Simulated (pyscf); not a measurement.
CH₄ + :HC–O–SiH₃ [singlet] -> H₃C–CH₂–O–SiH₃, an insertion (singlet surface; C–H broken, C–C, C–H formed). PySCF, gas phase, ωB97X-D3(BJ)/def2-SVP geometries. Correlated levels are frozen-core, on RHF or UHF. ΔMP2 is the change of the MP2 total energy from the triple- to the quadruple-zeta basis. Energies in kcal/mol from the separated reactants.

Small-basis levels: PySCF, no dispersion term, spherical d functions. 

Quick SVWN5/6-31G* single points give ΔE‡ = -8.1 kcal/mol and ΔE = -94.4 kcal/mol. What does CCSD(T)/def2-TZVPP + ΔMP2(QZVPP) give, and how far is the quick result from it?

CCSD(T)/def2-TZVPP + ΔMP2(QZVPP) gives ΔE‡ = 11.5 kcal/mol and ΔE = -77.2 kcal/mol. SVWN5/6-31G* lies 19.6 kcal/mol under it in the barrier and 17.2 kcal/mol under it in the reaction energy, so on this step it does not hold to within 3.0 kcal/mol. At SVWN5/6-31G* this geometry lies under one side, so its ΔE‡ may be no barrier of that level. CCSD(T)/def2-TZVPP + ΔMP2(QZVPP) has limits of its own. On the reactant side the descent ends in a complex (not fully relaxed), 6.3 kcal/mol under the separated species and 19.3 kcal/mol under the saddle at ωB97X-D3(BJ)/def2-TZVP. :HC–O–SiH₃ [singlet] lies 45.0 kcal/mol over its isomer H₃C–O–SiH: [singlet] (electronic energy, ωB97M-D3(BJ)/def2-TZVP). H₃C–CH₂–O–SiH₃ lies 18.1 kcal/mol over its isomer H₃C–CH₂–SiH₂–OH (electronic energy, ωB97M-D3(BJ)/def2-TZVP). This is the saddle that the search found; another between the same sides may lie lower. The CCSD(T) − MP2 part came from the unnamed code, without density fitting, on the same reference.
